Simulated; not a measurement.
Input:

Input:
```yaml
crystal:
  periodic: [false, false, false]
  atoms:
    - {symbol: S, position_ang: [-0.00000000, -0.00000000, -1.55270816]}
    - {symbol: C, position_ang: [0.00000000, 0.00000000, 0.00000000]}
    - {symbol: S, position_ang: [0.00000000, 0.00000000, 1.55270816]}
basis:
  gaussian:
    orbitals: def2-TZVPD
hamiltonian:
  xc: {name: wB97X-V}
magnetization: {spin_polarized: true, initial_magnetization: 2}
```

Predict the final energy.

-834.26350 Eh (wB97X-V/def2-TZVPD). The basis has 129 functions.

This state (charge 0, triplet) is run at the relaxed geometry of the species with charge 0 and multiplicity 1, and is a spin state other than that species' own.
